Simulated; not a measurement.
Input for the program: R-B3LYP/def2-TZVPPD on CH4S (SMILES CS) with ghost functions, monomers drawn apart or pushed together. Files ending in .json are basis or fitting sets from the Basis Set Exchange.

Input:
```yaml
crystal:
  periodic: [false, false, false]
  atoms:
    - {symbol: C, position_ang: [-0.35160866, -1.25486054, 4.06265017]}
    - {symbol: S, position_ang: [-0.40145248, 0.53765366, 4.39386487]}
    - {symbol: H, position_ang: [0.05645730, -1.79692897, 4.91251389]}
    - {symbol: H, position_ang: [-1.38518400, -1.56195720, 3.91225860]}
    - {symbol: H, position_ang: [0.21558312, -1.46773356, 3.15900079]}
    - {symbol: H, position_ang: [0.91810065, 0.71130109, 4.57458116]}
basis:
  gaussian:
    orbitals: def2-TZVPPD.json
    ghost_atoms:
      - {symbol: S, position_ang: [0.59624197, 0.39125548, 0.22883725]}
      - {symbol: H, position_ang: [0.16097036, 0.80605790, 1.43809472]}
      - {symbol: H, position_ang: [-0.63877004, 0.04382232, -0.16652665]}
hamiltonian:
  xc: {name: B3LYP}
scf: {lower_state_search: off}
```

The log:

```
WARN dft: RAYON_NUM_THREADS=1 ignored (pool sized by the plan → 1); use --threads N
Functional definition: B3LYP
these checks for a lower state are left out or cut short: stability, starts, cluster_reference, orbital_swaps, neighbouring_geometries, increment
integrals: 0.17 GiB planned
1173 factors; their error is unknown
mean field: 1.27 GiB planned
mean field evaluation 1: about -11934.5069 eV, gradient 4.5e1 eV
mean field evaluation 2: about -11931.1265 eV, gradient 5.5e1 eV
mean field evaluation 4: about -11939.0838 eV, gradient 1.6e0 eV
mean field evaluation 8: about -11939.0885 eV, gradient 7.8e-2 eV
mean field evaluation 16: about -11939.0971 eV, gradient 1.2e-5 eV
mean field -11939.09706283 eV, -438.7537244485 hartree, gradient 4.5e-6 eV, S^2 0.000000; 0 other end points of the search recorded, 0 dependent functions left out
reference -11939.09732508 eV, -438.7537340860 hartree; 13, 13 occupied and 228, 228 virtual orbitals, 1173 factors
Total energy: -11939.09732508 eV, -438.7537340860 hartree
Checks for a lower state left out: stability, starts, cluster_reference, orbital_swaps, neighbouring_geometries, increment
```

Self-consistency was reached.

Cost: about 3 core-seconds (a rough figure).
